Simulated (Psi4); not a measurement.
**CH3BO (B(CO)H3) at MP2/6-311++G(2d,2p) (density fitting for correlation, dipole perturbation λ (added as +λ·μ, a field of −λ) (0.005, 0, 0) a.u.)**

Aim: the electrostatic solvation energy at fixed shape (C-PCM, acetone) of CH3BO (B(CO)H3) at MP2/6-311++G(2d,2p) (density fitting for correlation, dipole perturbation λ (added as +λ·μ, a field of −λ) (0.005, 0, 0) a.u.), from 2 runs. 

The calculation is run with Psi4 1.11.

2 further runs of the same task are left out: 2 set aside as unsound or not needed.

### 1 The molecule

The species is CH3BO (6 atoms), meant as a singlet with charge 0. SMILES: `[H]B([H])([H])<-[C-]#[O+]`. The coordinates come from a GFN2-xTB relaxation.

Bond lengths: B1–C2 1.474 Å, C2–O3 1.142 Å, B1–H4 1.187 Å, B1–H5 1.186 Å, B1–H6 1.187 Å. Angles: B1–C2–O3 178.9°, C2–B1–H4 105.5°, C2–B1–H5 107.4°, C2–B1–H6 105.7°, H4–B1–H5 112.6°, H4–B1–H6 112.5°, H5–B1–H6 112.6°.

### 2 The energy in a field at MP2/6-311++G(2d,2p) (density fitting for correlation, dipole perturbation λ (added as +λ·μ, a field of −λ) (0.005, 0, 0) a.u.)

ch3bo.in

```
memory 1.6 GB

molecule geom {
  0 1
  B     -0.02503887     0.00995886    -0.97530655
  C      0.02250664     0.01492884     1.80945056
  O      0.08346920    -0.01593039     3.96683749
  H      2.12673558     0.00795575    -1.61046240
  H     -1.11376678     1.85665592    -1.62951084
  H     -1.09390576    -1.87355007    -1.56100827
  units bohr
  symmetry c1
  no_reorient
  no_com
}

set basis 6-311++G(2d,2p)
set scf_type pk
set mp2_type df
set perturb_h true
set perturb_with dipole
set perturb_dipole [0.005, 0.0, 0.0]

e_tot, wfn = energy("mp2", return_wfn=True)
print_variables()
```

Started as:

```sh
$ psi4 -n 1 ch3bo.in ch3bo.out
```

ch3bo.out:

```text
[...]
  Running in c1 symmetry.
[...]
  Nuclear repulsion =   57.079136964193246
[...]
  Multiplicity = 1
[...]
  Nalpha       = 11
  Nbeta        = 11
[...]
    Number of basis functions: 111
[...]
   @RHF iter   1:  -139.10398198836373   -9.03850e-01   3.24970e-03 ADIIS/DIIS
[...]
   @RHF iter  11:  -139.17775437972296   -8.32756e-12   6.47176e-09 DIIS
[...]
    Orbital Energies [Eh]
    ---------------------
    Doubly Occupied:
       1A    -20.710276     2A    -11.438514     3A     -7.545449
       4A     -1.557280     5A     -0.915709     6A     -0.798971
       7A     -0.685939     8A     -0.685627     9A     -0.568899
      10A     -0.477017    11A     -0.474015
[...]
  @RHF Final Energy:  -139.17775437972296
   => Energetics <=
    Nuclear Repulsion Energy =             57.0791369641932462
    One-Electron Energy =                -300.7983913334774115
    Two-Electron Energy =                 104.5414999895612027
    Total Energy =                       -139.1777543797229555
[...]
 Multipole Moments:
 ------------------------------------------------------------------------------------
     Multipole            Electronic (a.u.)      Nuclear  (a.u.)        Total (a.u.)
 ------------------------------------------------------------------------------------
 L = 1.  Multiply by 2.5417464519 to convert [e a0] to [Debye]
 Dipole X            :         -0.7178349            0.5966621           -0.1211727
 Dipole Y            :          0.0061706            0.0029858            0.0091564
 Dipole Z            :        -32.3499239           32.9138890            0.5639651
 Magnitude           :                                                    0.5769084
[...]
```

Wall time 8.1 s (1 thread of Intel Xeon Platinum 8259CL at 2.50GHz (Skylake/Cascade Lake), shared host); peak memory 0.48 GiB.

### 3 The energy in a field at MP2/6-311++G(2d,2p) (density fitting for correlation, C-PCM acetone, dipole perturbation λ (added as +λ·μ, a field of −λ) (0.005, 0, 0) a.u.)

calc.inp

```
memory 1.6 GB

molecule mol {
  0 1
  B     -0.013250     0.005270    -0.516110
  C      0.011910     0.007900     0.957520
  O      0.044170    -0.008430     2.099160
  H      1.125420     0.004210    -0.852220
  H     -0.589380     0.982500    -0.862300
  H     -0.578870    -0.991440    -0.826050
  symmetry c1
  no_reorient
  no_com
}

set {
  basis 6-311++G(2d,2p)
  scf_type pk
  mp2_type df
  perturb_h true
  perturb_with dipole
  perturb_dipole [0.005, 0.0, 0.0]
  pcm true
}

pcm = {
  Units = Angstrom
  Medium {
    SolverType = CPCM
    Solvent = Acetone
  }
  Cavity {
    Type = GePol
    RadiiSet = UFF
    Scaling = False
    Area = 0.4
    Mode = Implicit
  }
}

e, wfn = energy('mp2', return_wfn=True)
```

Started as:

```sh
$ psi4 -n 1 calc.inp calc.out
```

calc.out:

```text
[...]
  Running in c1 symmetry.
[...]
  Nuclear repulsion =   57.079136923363706
[...]
  Multiplicity = 1
[...]
  Nalpha       = 11
  Nbeta        = 11
[...]
    Number of basis functions: 111
[...]
   @RHF iter   1:  -139.10781730806039   -9.04917e-01   3.24480e-03 ADIIS/DIIS
[...]
   @RHF iter  11:  -139.18250946428287   -3.69482e-12   3.56841e-09 DIIS
[...]
    Orbital Energies [Eh]
    ---------------------
    Doubly Occupied:
       1A    -20.698381     2A    -11.429411     3A     -7.544141
       4A     -1.544006     5A     -0.907291     6A     -0.789533
       7A     -0.672167     8A     -0.671847     9A     -0.569137
      10A     -0.476356    11A     -0.472485
[...]
  @RHF Final Energy:  -139.18250946428287
   => Energetics <=
    Nuclear Repulsion Energy =             57.0791369233637056
    One-Electron Energy =                -300.6740225695008348
    Two-Electron Energy =                 104.4179897485741435
    PCM Polarization Energy =              -0.0056135667198894
    Total Energy =                       -139.1825094642828731
[...]
 Multipole Moments:
 ------------------------------------------------------------------------------------
     Multipole            Electronic (a.u.)      Nuclear  (a.u.)        Total (a.u.)
 ------------------------------------------------------------------------------------
 L = 1.  Multiply by 2.5417464519 to convert [e a0] to [Debye]
 Dipole X            :         -0.7515455            0.5966621           -0.1548834
 Dipole Y            :          0.0084089            0.0029858            0.0113947
 Dipole Z            :        -32.1643201           32.9138891            0.7495690
 Magnitude           :                                                    0.7654883
[...]
```

It took 13 s on 1 thread of Intel Xeon Platinum 8259CL at 2.50GHz (Skylake/Cascade Lake), shared host; peak memory 0.49 GiB.

### 4 Summary of results

At MP2/6-311++G(2d,2p) (density fitting for correlation, dipole perturbation λ (added as +λ·μ, a field of −λ) (0.005, 0, 0) a.u.):

```
                                             quantity          value
                              gas phase: total energy  -139.70110 Eh
     gas phase: HOMO–LUMO gap (Hartree–Fock orbitals)       13.89 eV
                        gas phase: correlation energy     -523.4 mEh
                         C-PCM, acetone: total energy  -139.70495 Eh
C-PCM, acetone: HOMO–LUMO gap (Hartree–Fock orbitals)       13.96 eV
                   C-PCM, acetone: correlation energy     -522.4 mEh
           C-PCM, acetone: solvent term in the energy   -14.7 kJ/mol
     energy change from gas to solvent at fixed shape      -0.105 eV
```

What this shows: The solvent model (C-PCM, acetone) lowers the energy by 0.10 eV (−2.4 kcal/mol) at the same shape. It holds the electrostatic part alone, without cavity or dispersion terms.
